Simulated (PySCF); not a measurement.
Record of a relaxation.

Species: C4H6F2.
Atom-mapped SMILES: `[CH3:1]/[CH:2]=[C:3](/[F:4])[CH2:5][F:6]` (hydrogens: H7, H8, H9 on C1; H10 on C2; H11, H12 on C5)

Computed by this run: PBE0-D3(BJ)/def2-SVP geometry optimisation, gas phase in PySCF 2.14.0; density fitting, grid level 1; the optimiser is geomeTRIC in internal coordinates, started from a GFN2-xTB structure with every atom displaced at random (about 0.01 Å). 11 of its 18 geometries are shown. The frame can shift and turn from step to step; on so coarse a grid that alone can change the energy by a few meV, and forces under 0.02 eV/Å are noise.

Step 0: E = -9661.2598 eV, largest atomic force 1.940 eV/Å
```
atom  x, y, z in Å  |  force x, y, z in eV/Å
C1      1.576   -0.399   -0.249   -1.018   1.635  -0.228
C2      0.635    0.795   -0.231    0.266  -1.218   0.135
C3     -0.681    0.748   -0.004    0.853   0.236  -0.195
F4     -1.347    1.906   -0.023   -0.566   0.110   0.039
C5     -1.526   -0.449    0.288    0.085   0.346   0.964
F6     -0.999   -1.205    1.307    0.298  -0.135   0.101
H7      2.073   -0.425   -1.216    0.270  -0.244  -0.395
H8      2.334   -0.253    0.510    0.465  -0.105   0.454
H9      1.025   -1.300   -0.060   -0.200  -0.904   0.144
H10     1.083    1.765   -0.401    0.030   0.472  -0.040
H11    -1.628   -1.103   -0.566   -0.170  -0.358  -0.728
H12    -2.506   -0.108    0.636   -0.314   0.164  -0.252
```

Step 2: E = -9661.3466 eV, largest atomic force 0.261 eV/Å
```
atom  x, y, z in Å  |  force x, y, z in eV/Å
C1      1.531   -0.598   -0.385   -0.001   0.035  -0.004
C2      0.638    0.596   -0.364    0.093  -0.221   0.044
C3     -0.656    0.588   -0.050    0.135   0.162  -0.079
F4     -1.329    1.748   -0.091   -0.253  -0.033   0.053
C5     -1.512   -0.580    0.349    0.009   0.061  -0.043
F6     -0.936   -1.315    1.354    0.034  -0.006   0.004
H7      2.027   -0.697   -1.364    0.002  -0.018  -0.005
H8      2.332   -0.498    0.366    0.006  -0.002  -0.006
H9      0.995   -1.530   -0.163   -0.008  -0.005   0.003
H10     1.071    1.572   -0.609   -0.021  -0.014   0.014
H11    -1.687   -1.255   -0.508    0.008   0.020   0.018
H12    -2.485   -0.195    0.693   -0.004   0.021   0.001
```

Step 3: E = -9661.3509 eV, largest atomic force 0.083 eV/Å
```
atom  x, y, z in Å  |  force x, y, z in eV/Å
C1      1.526   -0.601   -0.383   -0.008   0.027  -0.010
C2      0.639    0.598   -0.364    0.017  -0.065   0.037
C3     -0.656    0.595   -0.051    0.048   0.053  -0.041
F4     -1.349    1.745   -0.086   -0.065  -0.020   0.002
C5     -1.504   -0.577    0.347   -0.011   0.026  -0.015
F6     -0.922   -1.310    1.349    0.022  -0.019   0.015
H7      2.022   -0.704   -1.362   -0.001  -0.011  -0.006
H8      2.328   -0.504    0.368    0.004   0.002  -0.002
H9      0.985   -1.529   -0.161   -0.005  -0.007   0.004
H10     1.076    1.571   -0.610   -0.003  -0.001   0.008
H11    -1.676   -1.251   -0.511    0.001   0.004   0.004
H12    -2.479   -0.197    0.692    0.001   0.011   0.004
```

Step 5: E = -9661.3516 eV, largest atomic force 0.034 eV/Å
```
atom  x, y, z in Å  |  force x, y, z in eV/Å
C1      1.526   -0.602   -0.382   -0.011  -0.010   0.004
C2      0.639    0.597   -0.362    0.006   0.033   0.003
C3     -0.657    0.598   -0.055   -0.002  -0.031  -0.003
F4     -1.360    1.741   -0.095    0.015   0.002  -0.016
C5     -1.502   -0.574    0.348   -0.001  -0.003   0.016
F6     -0.913   -1.309    1.346    0.001  -0.001  -0.006
H7      2.017   -0.709   -1.363   -0.005   0.001  -0.002
H8      2.332   -0.503    0.364    0.001   0.007  -0.003
H9      0.986   -1.529   -0.154   -0.002  -0.002   0.005
H10     1.077    1.569   -0.609    0.003   0.007   0.002
H11    -1.681   -1.248   -0.508   -0.008  -0.001  -0.006
H12    -2.474   -0.193    0.700    0.003  -0.002   0.006
```

Step 7: E = -9661.3540 eV, largest atomic force 0.106 eV/Å
```
atom  x, y, z in Å  |  force x, y, z in eV/Å
C1      1.536   -0.599   -0.368    0.007  -0.061   0.001
C2      0.640    0.592   -0.366   -0.036   0.062  -0.052
C3     -0.660    0.591   -0.074    0.018  -0.076   0.063
F4     -1.374    1.725   -0.148    0.029   0.022  -0.045
C5     -1.509   -0.570    0.354    0.046  -0.037   0.088
F6     -0.879   -1.343    1.300   -0.035   0.025  -0.042
H7      1.982   -0.748   -1.366    0.007   0.013   0.004
H8      2.374   -0.464    0.335   -0.005   0.023  -0.003
H9      1.014   -1.519   -0.078   -0.003   0.017  -0.003
H10     1.070    1.562   -0.639    0.001   0.008   0.015
H11    -1.761   -1.222   -0.500   -0.021   0.008  -0.024
H12    -2.444   -0.170    0.778   -0.007  -0.004  -0.004
```

Step 8: E = -9661.3569 eV, largest atomic force 0.151 eV/Å
```
atom  x, y, z in Å  |  force x, y, z in eV/Å
C1      1.556   -0.593   -0.356    0.017  -0.073   0.030
C2      0.639    0.582   -0.374   -0.041   0.060  -0.082
C3     -0.663    0.575   -0.092    0.034  -0.105   0.075
F4     -1.385    1.700   -0.217    0.005   0.018  -0.028
C5     -1.522   -0.566    0.370    0.092  -0.060   0.103
F6     -0.858   -1.392    1.245   -0.061   0.073  -0.074
H7      1.951   -0.788   -1.367    0.010   0.015   0.011
H8      2.428   -0.405    0.292   -0.009   0.021  -0.004
H9      1.065   -1.504    0.008   -0.002   0.023  -0.018
H10     1.052    1.551   -0.675   -0.007   0.003   0.009
H11    -1.868   -1.181   -0.479   -0.022   0.029  -0.020
H12    -2.404   -0.140    0.874   -0.017  -0.004  -0.003
```

Step 10: E = -9661.3610 eV, largest atomic force 0.071 eV/Å
```
atom  x, y, z in Å  |  force x, y, z in eV/Å
C1      1.590   -0.584   -0.343    0.002   0.000   0.035
C2      0.633    0.560   -0.402    0.000  -0.014  -0.041
C3     -0.666    0.543   -0.114    0.041  -0.022   0.025
F4     -1.398    1.654   -0.305   -0.052   0.006   0.015
C5     -1.541   -0.561    0.403    0.051  -0.029   0.022
F6     -0.852   -1.473    1.158   -0.029   0.046  -0.046
H7      1.932   -0.847   -1.358    0.011   0.006   0.011
H8      2.490   -0.310    0.231   -0.006  -0.008   0.009
H9      1.147   -1.475    0.117    0.000   0.005  -0.024
H10     1.015    1.527   -0.747   -0.012  -0.015  -0.021
H11    -2.032   -1.098   -0.431    0.000   0.024   0.011
H12    -2.329   -0.100    1.020   -0.006   0.002   0.005
```

Step 12: E = -9661.3601 eV, largest atomic force 0.378 eV/Å
```
atom  x, y, z in Å  |  force x, y, z in eV/Å
C1      1.658   -0.554   -0.327   -0.132   0.080  -0.157
C2      0.603    0.484   -0.537    0.057   0.027   0.121
C3     -0.674    0.464   -0.164   -0.208   0.083  -0.181
F4     -1.461    1.527   -0.440    0.135   0.035  -0.022
C5     -1.552   -0.538    0.509   -0.221   0.269   0.080
F6     -0.941   -1.702    0.829    0.260  -0.271   0.039
H7      1.961   -0.998   -1.290    0.002  -0.004  -0.009
H8      2.562   -0.091    0.098    0.001  -0.033   0.074
H9      1.320   -1.362    0.326   -0.015  -0.077   0.089
H10     0.894    1.410   -1.044    0.032  -0.004  -0.039
H11    -2.415   -0.736   -0.155    0.058  -0.042  -0.027
H12    -1.964   -0.066    1.421    0.031  -0.064   0.031
```

Step 14: E = -9661.3747 eV, largest atomic force 0.109 eV/Å
```
atom  x, y, z in Å  |  force x, y, z in eV/Å
C1      1.626   -0.564   -0.332   -0.014   0.007  -0.040
C2      0.605    0.511   -0.511    0.019   0.004   0.068
C3     -0.678    0.496   -0.158   -0.028   0.061  -0.022
F4     -1.447    1.574   -0.406    0.033  -0.042  -0.007
C5     -1.541   -0.543    0.485   -0.074   0.078  -0.017
F6     -0.856   -1.641    0.907    0.029  -0.068   0.017
H7      1.976   -0.933   -1.310    0.005   0.013  -0.008
H8      2.512   -0.166    0.187    0.003  -0.007   0.018
H9      1.240   -1.416    0.237    0.004  -0.005   0.001
H10     0.930    1.447   -0.979    0.002  -0.005  -0.025
H11    -2.319   -0.851   -0.237   -0.005  -0.024   0.008
H12    -2.060   -0.078    1.344    0.026  -0.011   0.007
```

Step 15: E = -9661.3775 eV, largest atomic force 0.035 eV/Å
```
atom  x, y, z in Å  |  force x, y, z in eV/Å
C1      1.630   -0.558   -0.341   -0.008   0.008  -0.003
C2      0.596    0.502   -0.529    0.018  -0.006   0.030
C3     -0.684    0.485   -0.167    0.015   0.022  -0.015
F4     -1.457    1.556   -0.428   -0.023   0.014   0.002
C5     -1.538   -0.539    0.511   -0.009  -0.007  -0.009
F6     -0.865   -1.671    0.863   -0.004   0.011  -0.022
H7      2.000   -0.915   -1.317    0.004   0.004  -0.003
H8      2.502   -0.148    0.193    0.005  -0.010   0.004
H9      1.252   -1.419    0.220   -0.010  -0.009   0.000
H10     0.908    1.429   -1.023   -0.005  -0.010  -0.009
H11    -2.370   -0.803   -0.168    0.009  -0.018   0.017
H12    -1.985   -0.083    1.413    0.009   0.001   0.009
```

Step 17: E = -9661.3787 eV, largest atomic force 0.024 eV/Å
```
atom  x, y, z in Å  |  force x, y, z in eV/Å
C1      1.626   -0.559   -0.348    0.004  -0.003   0.012
C2      0.591    0.500   -0.540    0.001  -0.003  -0.002
C3     -0.688    0.487   -0.172    0.011  -0.006   0.001
F4     -1.463    1.555   -0.434   -0.009   0.006   0.006
C5     -1.532   -0.534    0.526    0.013  -0.020  -0.002
F6     -0.863   -1.684    0.826   -0.011   0.015  -0.006
H7      2.017   -0.898   -1.321   -0.001   0.001  -0.002
H8      2.486   -0.155    0.212    0.000  -0.003  -0.004
H9      1.240   -1.430    0.192   -0.002   0.001  -0.008
H10     0.901    1.420   -1.049   -0.001   0.000   0.003
H11    -2.396   -0.774   -0.121   -0.003   0.005   0.002
H12    -1.929   -0.091    1.457   -0.004   0.007   0.001
```

Question: Summarise the path.

Answer: The energy falls by 0.1189 eV from step 0 to step 17; nine tenths of that is first reached at step 11. It rises by more than 0.2 meV at steps 2 and 12. The largest force goes from 1.940 to 0.024 eV/Å. Among the bonds C1–C2 changes most, from 1.521 to 1.492 Å; the atoms move by 0.461 Å rms after alignment.

Question: Follow the three bonds and two angles with the largest change from start to end.

Answer: 
```json
{"step": "0", "E above end (eV)": "0.1189", "largest force (eV/Å)": "1.940", "C1–C2 (Å)": "1.521", "C5–H11 (Å)": "1.080", "C1–H9 (Å)": "1.072", "F4–C3–C5 (°)": "114.5", "C2–C3–C5 (°)": "128.2"}
{"step": "1", "E above end (eV)": "0.0316", "largest force (eV/Å)": "0.279", "C1–C2 (Å)": "1.490", "C5–H11 (Å)": "1.110", "C1–H9 (Å)": "1.102", "F4–C3–C5 (°)": "111.9", "C2–C3–C5 (°)": "127.0"}
{"step": "2", "E above end (eV)": "0.0321", "largest force (eV/Å)": "0.261", "C1–C2 (Å)": "1.492", "C5–H11 (Å)": "1.105", "C1–H9 (Å)": "1.097", "F4–C3–C5 (°)": "113.2", "C2–C3–C5 (°)": "128.4"}
{"step": "3", "E above end (eV)": "0.0278", "largest force (eV/Å)": "0.083", "C1–C2 (Å)": "1.492", "C5–H11 (Å)": "1.104", "C1–H9 (Å)": "1.097", "F4–C3–C5 (°)": "112.6", "C2–C3–C5 (°)": "127.8"}
{"step": "4", "E above end (eV)": "0.0273", "largest force (eV/Å)": "0.021", "C1–C2 (Å)": "1.491", "C5–H11 (Å)": "1.104", "C1–H9 (Å)": "1.097", "F4–C3–C5 (°)": "112.3", "C2–C3–C5 (°)": "127.6"}
{"step": "5", "E above end (eV)": "0.0270", "largest force (eV/Å)": "0.034", "C1–C2 (Å)": "1.491", "C5–H11 (Å)": "1.104", "C1–H9 (Å)": "1.097", "F4–C3–C5 (°)": "112.2", "C2–C3–C5 (°)": "127.6"}
{"step": "6", "E above end (eV)": "0.0264", "largest force (eV/Å)": "0.055", "C1–C2 (Å)": "1.491", "C5–H11 (Å)": "1.104", "C1–H9 (Å)": "1.097", "F4–C3–C5 (°)": "112.0", "C2–C3–C5 (°)": "127.6"}
{"step": "7", "E above end (eV)": "0.0247", "largest force (eV/Å)": "0.106", "C1–C2 (Å)": "1.491", "C5–H11 (Å)": "1.104", "C1–H9 (Å)": "1.097", "F4–C3–C5 (°)": "111.6", "C2–C3–C5 (°)": "128.0"}
{"step": "8", "E above end (eV)": "0.0218", "largest force (eV/Å)": "0.151", "C1–C2 (Å)": "1.491", "C5–H11 (Å)": "1.104", "C1–H9 (Å)": "1.097", "F4–C3–C5 (°)": "111.0", "C2–C3–C5 (°)": "128.9"}
{"step": "9", "E above end (eV)": "0.0196", "largest force (eV/Å)": "0.137", "C1–C2 (Å)": "1.491", "C5–H11 (Å)": "1.106", "C1–H9 (Å)": "1.096", "F4–C3–C5 (°)": "110.0", "C2–C3–C5 (°)": "130.6"}
{"step": "10", "E above end (eV)": "0.0176", "largest force (eV/Å)": "0.071", "C1–C2 (Å)": "1.492", "C5–H11 (Å)": "1.106", "C1–H9 (Å)": "1.096", "F4–C3–C5 (°)": "109.9", "C2–C3–C5 (°)": "130.7"}
{"step": "11", "E above end (eV)": "0.0103", "largest force (eV/Å)": "0.120", "C1–C2 (Å)": "1.493", "C5–H11 (Å)": "1.106", "C1–H9 (Å)": "1.094", "F4–C3–C5 (°)": "108.5", "C2–C3–C5 (°)": "132.1"}
{"step": "12", "E above end (eV)": "0.0186", "largest force (eV/Å)": "0.378", "C1–C2 (Å)": "1.494", "C5–H11 (Å)": "1.106", "C1–H9 (Å)": "1.093", "F4–C3–C5 (°)": "106.1", "C2–C3–C5 (°)": "134.5"}
{"step": "13", "E above end (eV)": "0.0059", "largest force (eV/Å)": "0.146", "C1–C2 (Å)": "1.493", "C5–H11 (Å)": "1.105", "C1–H9 (Å)": "1.094", "F4–C3–C5 (°)": "107.7", "C2–C3–C5 (°)": "132.4"}
{"step": "14", "E above end (eV)": "0.0040", "largest force (eV/Å)": "0.109", "C1–C2 (Å)": "1.493", "C5–H11 (Å)": "1.106", "C1–H9 (Å)": "1.095", "F4–C3–C5 (°)": "107.8", "C2–C3–C5 (°)": "132.7"}
{"step": "15", "E above end (eV)": "0.0012", "largest force (eV/Å)": "0.035", "C1–C2 (Å)": "1.492", "C5–H11 (Å)": "1.106", "C1–H9 (Å)": "1.095", "F4–C3–C5 (°)": "107.7", "C2–C3–C5 (°)": "133.0"}
{"step": "16", "E above end (eV)": "0.0001", "largest force (eV/Å)": "0.040", "C1–C2 (Å)": "1.492", "C5–H11 (Å)": "1.105", "C1–H9 (Å)": "1.095", "F4–C3–C5 (°)": "107.7", "C2–C3–C5 (°)": "132.9"}
{"step": "17", "E above end (eV)": "0.0000", "largest force (eV/Å)": "0.024", "C1–C2 (Å)": "1.492", "C5–H11 (Å)": "1.105", "C1–H9 (Å)": "1.095", "F4–C3–C5 (°)": "107.9", "C2–C3–C5 (°)": "132.7"}
```

The cost below is that of the whole optimisation. On Arm Neoverse V2, one thread, shared host with 32 logical CPUs at a one-minute load of 27, this took 75 s wall and 0.47 GiB of memory at its peak.
